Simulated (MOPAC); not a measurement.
**[C3H3]− (SMILES C#C[CH2-]) at PM6-DH2X (COSMO ε = 2, solvent radius 0.5 angstrom, surface segments 32)**

Aim: the vertical electron affinity of [C3H3]− at PM6-DH2X (COSMO ε = 2, solvent radius 0.5 angstrom, surface segments 32), from 2 runs. 

The calculation is run with MOPAC 23.2.5.

4 further runs of the same task are left out: 2 that didn't finish, 2 set aside as unsound or not needed.

## (1) Starting point

The species is [C3H3]− (6 atoms), meant as a singlet with charge -1. SMILES: `C#C[CH2-]`. The coordinates come from a GFN2-xTB relaxation.

Bond lengths: C1–C2 1.255 Å, C2–C3 1.343 Å, C1–H4 1.091 Å, C3–H5 1.092 Å, C3–H6 1.091 Å. Angles: C1–C2–C3 164.4°, C2–C1–H4 129.2°, C2–C3–H5 122.3°, C2–C3–H6 122.4°, H5–C3–H6 115.2°.

## (2) Energy and one-electron properties at PM6-DH2X (COSMO ε = 2, solvent radius 0.5 angstrom, surface segments 32)

Contents of c3h3.mop:

```
NSPA=32 PI RSOLV=0.5 EPS=2 1SCF BONDS CHARGE=-1 PM6-DH2X THREADS=1 AUX(PRECISION=6)
job C3H3

C -1.120160 1 -0.982420 1 -0.458390 1
C -0.252910 1 -0.138410 1 -0.126320 1
C 0.818480 1 0.476380 1 0.400200 1
H -2.013560 1 -0.849860 1 -1.070370 1
H 1.769820 1 0.549390 1 -0.130810 1
H 0.798330 1 0.944930 1 1.385710 1
```

Command:

```console
mopac c3h3.mop
```

c3h3.out:

```text
MOPAC v23.2.5
PM6-DH2X CALCULATION RESULTS
[...]
           Empirical Formula: C3 H3  =     6 atoms
      MOLECULAR POINT GROUP   :   Cs
[...]
     SCF FIELD WAS ACHIEVED
[...]
          FINAL HEAT OF FORMATION =         35.59110 KCAL/MOL =     148.91314 KJ/MOL
          VAN DER WAALS AREA      =         87.60 SQUARE ANGSTROMS
          DIELECTRIC ENERGY       =         -1.22336 EV
          COSMO AREA              =         87.60 SQUARE ANGSTROMS
          COSMO VOLUME            =         68.50 CUBIC ANGSTROMS
          IONIZATION POTENTIAL    =          3.975932 EV
          HOMO LUMO ENERGIES (EV) =         -3.976  5.898
          NO. OF FILLED LEVELS    =          8
          MOLECULAR WEIGHT        =         39.0567         POINT GROUP:  Cs
[...]
                             CARTESIAN COORDINATES
   1    C       -1.120160000    -0.982420000    -0.458390000
   2    C       -0.252910000    -0.138410000    -0.126320000
   3    C        0.818480000     0.476380000     0.400200000
   4    H       -2.013560000    -0.849860000    -1.070370000
   5    H        1.769820000     0.549390000    -0.130810000
   6    H        0.798330000     0.944930000     1.385710000
           Empirical Formula: C3 H3  =     6 atoms
      MOLECULAR POINT GROUP   :   Cs
[...]
              NET ATOMIC CHARGES AND DIPOLE CONTRIBUTIONS
  ATOM NO.   TYPE          CHARGE      No. of ELECS.   s-Pop       p-Pop
    1          C          -0.762042        4.7620     1.24784     3.51420
    2          C           0.210816        3.7892     1.12353     2.66566
    3          C          -0.881232        4.8812     1.07713     3.80410
    4          H           0.137067        0.8629     0.86293
    5          H           0.147638        0.8524     0.85236
    6          H           0.147753        0.8522     0.85225
 DIPOLE           X         Y         Z       TOTAL
 POINT-CHG.     0.125     1.068    -0.208     1.095
 HYBRID        -0.068     0.915    -0.287     0.962
 SUM            0.057     1.983    -0.494     2.045
[...]
 * JOB ENDED NORMALLY *
[...]
```

It took 0.04 s on 1 thread of Arm Neoverse N1, shared host.

Atomic charges (e):

```csv
atom,program's own
C1,-0.762
C2,+0.211
C3,-0.881
H4,+0.137
H5,+0.148
H6,+0.148
```

## (3) Doublet [C3H3]2−, same level

Contents of c3h3.mop:

```
PM6-DH2X RSOLV=0.5 EPS=2 NSPA=32 CHARGE=-2 DOUBLET BONDS 1SCF PI AUX(PRECISION=9) THREADS=1
C3H3

C     -1.120160 +1    -0.982420 +1    -0.458390 +1
C     -0.252910 +1    -0.138410 +1    -0.126320 +1
C      0.818480 +1     0.476380 +1     0.400200 +1
H     -2.013560 +1    -0.849860 +1    -1.070370 +1
H      1.769820 +1     0.549390 +1    -0.130810 +1
H      0.798330 +1     0.944930 +1     1.385710 +1
```

Command:

```console
mopac c3h3.mop
```

c3h3.out:

```text
MOPAC v23.2.5
PM6-DH2X CALCULATION RESULTS
[...]
           Empirical Formula: C3 H3  =     6 atoms
      MOLECULAR POINT GROUP   :   Cs
[...]
     SCF FIELD WAS ACHIEVED
[...]
          FINAL HEAT OF FORMATION =        137.24444 KCAL/MOL =     574.23073 KJ/MOL
          VAN DER WAALS AREA      =         87.60 SQUARE ANGSTROMS
          DIELECTRIC ENERGY       =         -4.70476 EV
          COSMO AREA              =         87.60 SQUARE ANGSTROMS
          COSMO VOLUME            =         68.50 CUBIC ANGSTROMS
          IONIZATION POTENTIAL    =         -2.950280 EV
          ALPHA SOMO LUMO (EV)    =          2.950 11.112
          BETA  SOMO LUMO (EV)    =          0.896 11.402
          NO. OF ALPHA ELECTRONS  =          9
          NO. OF BETA  ELECTRONS  =          8
          MOLECULAR WEIGHT        =         39.0567         POINT GROUP:  Cs
[...]
                             CARTESIAN COORDINATES
   1    C       -1.120160000    -0.982420000    -0.458390000
   2    C       -0.252910000    -0.138410000    -0.126320000
   3    C        0.818480000     0.476380000     0.400200000
   4    H       -2.013560000    -0.849860000    -1.070370000
   5    H        1.769820000     0.549390000    -0.130810000
   6    H        0.798330000     0.944930000     1.385710000
           Empirical Formula: C3 H3  =     6 atoms
      MOLECULAR POINT GROUP   :   Cs
[...]
              NET ATOMIC CHARGES AND DIPOLE CONTRIBUTIONS
  ATOM NO.   TYPE          CHARGE      No. of ELECS.   s-Pop       p-Pop
    1          C          -1.005676        5.0057     1.24529     3.76039
    2          C          -0.148169        4.1482     1.09737     3.05079
    3          C          -1.047696        5.0477     1.04614     4.00155
    4          H           0.033000        0.9670     0.96700
    5          H           0.084361        0.9156     0.91564
    6          H           0.084180        0.9158     0.91582
 DIPOLE           X         Y         Z       TOTAL
 POINT-CHG.     0.692     1.173     0.128     1.368
 HYBRID         0.122     1.006    -0.198     1.032
 SUM            0.814     2.178    -0.069     2.327
[...]
                    (S**2)  =    0.761872
[...]
 * JOB ENDED NORMALLY *
[...]
```

Wall time 0.08 s (1 thread of Arm Neoverse N1, shared host).

Atomic charges (e):

```csv
atom,program's own
C1,-1.006
C2,-0.148
C3,-1.048
H4,+0.033
H5,+0.084
H6,+0.084
```

## (4) What came out

Level: PM6-DH2X (COSMO ε = 2, solvent radius 0.5 angstrom, surface segments 32).

| quantity | value |
| --- | --- |
| singlet [C3H3]−: HOMO energy | -3.98 eV |
| singlet [C3H3]−: LUMO energy | 5.90 eV |
| singlet [C3H3]−: HOMO–LUMO gap | 9.87 eV |
| singlet [C3H3]−: heat of formation | 35.6 kcal/mol |
| doublet [C3H3]2−: HOMO energy (over α and β) | 2.95 eV |
| doublet [C3H3]2−: LUMO energy (over α and β) | 11.11 eV |
| doublet [C3H3]2−: heat of formation | 137.2 kcal/mol |
| doublet [C3H3]2−: ⟨S²⟩ | 0.762 |
| vertical electron affinity (to the doublet dianion) | -4.408 eV |

**Reading.** The dianion lies 4.41 eV (102 kcal/mol) above the anion: the electron isn't bound at this level. The HOMO (doublet [C3H3]2−) lies at positive energy, 2.95 eV: the electron is unbound at this level or held by a compact basis; values depend on the basis.
